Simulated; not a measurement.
Consider a rigid torsion scan of C4H6O, SMILES C=CC1CO1 (unnamed code's Python interface).

Script `run_torsion.py`:
```python
import dft as az
from ase import Atoms

atoms = Atoms(["C", "C", "C", "C", "O", "H", "H", "H", "H", "H", "H"], positions=[
    (1.8453, 0.316, 0.3366),
    (0.8239, -0.2745, -0.2974),
    (-0.5087, -0.5144, 0.2642),
    (-1.6747, 0.2549, -0.3055),
    (-1.2158, 0.4731, 1.0328),
    (1.7356, 0.6788, 1.3544),
    (2.8043, 0.4539, -0.1511),
    (0.984, -0.6191, -1.3169),
    (-0.6847, -1.5495, 0.5398),
    (-1.4921, 1.0434, -1.0247),
    (-2.617, -0.2627, -0.4322),
])

first = az.Crystal.molecule_from_ase(atoms).calculation()
first = first.basis(gaussian="def2-SVP")
first = first.functional("cam_b3lyp")
first = first.relax(force_tolerance=0.02, max_steps=80)
atoms.positions = first.run().report["positions_ang"]

start = atoms.get_dihedral(2, 1, 0, 5)
energies = {}
for turn in range(0, 360, 40):
    turned = atoms.copy()
    turned.set_dihedral(2, 1, 0, 5, start + turn, indices=[0, 5, 6])
    base = (
        az.Crystal.molecule_from_ase(turned).calculation()
        .basis(gaussian="def2-SVP")
        .functional("cam_b3lyp")
    )
    energies[round((start + turn) % 360)] = base.run().report["free_energy_ev"]
floor = min(energies.values())
print("dihedral C2-C1-C0-H5 (deg)   E - E(min) (eV)")
for angle, e in sorted(energies.items()):
    print(f"{angle:8d} {(e - floor):14.3f}  " + "#" * int(30 * (e - floor) / max(max(energies.values()) - floor, 1e-9)))
```

Where along the turn do the lowest and the highest point lie, and how far apart are they?

The lowest point is at 1° and the highest at 81°, 3.482 eV (336.0 kJ/mol) above it, with the rest of the molecule held.

The run itself:

```console
$ python run_torsion.py
dihedral C2-C1-C0-H5 (deg)   E - E(min) (eV)
       1          0.000
      41          0.910  #######
      81          3.482  ##############################
     121          1.997  #################
     161          0.235  ##
     201          0.233  ##
     241          2.005  #################
     281          3.453  #############################
     321          0.912  #######
```

The scan is rigid and the energies are electronic, in a modest basis. With rigid groups the curve can differ much from the relaxed path, the start wasn't checked as a minimum of this torsion, and equivalent turns needn't return to the same energy. Hardware and time: 77 s on 1 thread of Arm Neoverse V1, with other jobs on the host, peak memory 0.31 GiB.
